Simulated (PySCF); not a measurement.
Gas-phase reaction: C3H5 (allyl) + CH3 → C4H8 (1-butene)

Computed with PySCF and rigid-rotor harmonic-oscillator thermochemistry at 1 bar. 'Table' is the NASA 1993 thermochemical table (part measured, part estimated). S°(298 K) at PBE0/def2-TZVP differs from the NASA 1993 table for C3H5 (allyl) (-17 J/mol/K), C4H8 (1-butene) (-15 J/mol/K); whether the harmonic model or the table's entry is off was not settled. † marks an energy on the PBE0/def2-TZVP geometry and frequencies; other levels use their own. MP2 freezes the core. 6-31G* has spherical d functions here. Open shells (unrestricted): C3H5 (allyl) (multiplicity 2), CH3 (multiplicity 2); the rest are closed-shell singlets. B3LYP is the form with VWN-RPA correlation. MP2 isn't extrapolated to the basis-set limit; its ΔH°(298 K) is -347.6 kJ in def2-SVP and -350.1 kJ in def2-TZVPP. The harmonic model lacks anharmonicity and excited electronic states, which grow with temperature; levels with a mode under 35 cm⁻¹ are left out. Internal rotation in C4H8 (1-butene) is treated as a harmonic vibration of one conformer, which makes the entropy rough. The table's entry may be an old estimate for C3H5 (allyl) (not checked at source). Warning, spin contamination: C3H5 (allyl) (HF/6-31G*, MP2/def2-TZVPP†).

log10 K (1 bar standard state):

```
T (K)  table  B3LYP/def2-TZVP†  HF/6-31G*  MP2/def2-TZVPP†  PBE/def2-TZVP†
-----  -----  ----------------  ---------  ---------------  --------------
500     24.6              20.5        9.1             28.1            22.8
600     19.0              15.6        6.0             22.0            17.5
1400     3.2               1.7       -2.7              4.4             2.5
1800     0.6              -0.5       -4.1              1.6             0.1
2000    -0.3              -1.3       -4.6              0.6            -0.8
```
Ten kJ in ΔG° is worth 1.04 decades in K at 500 K and 0.26 at 2000 K.
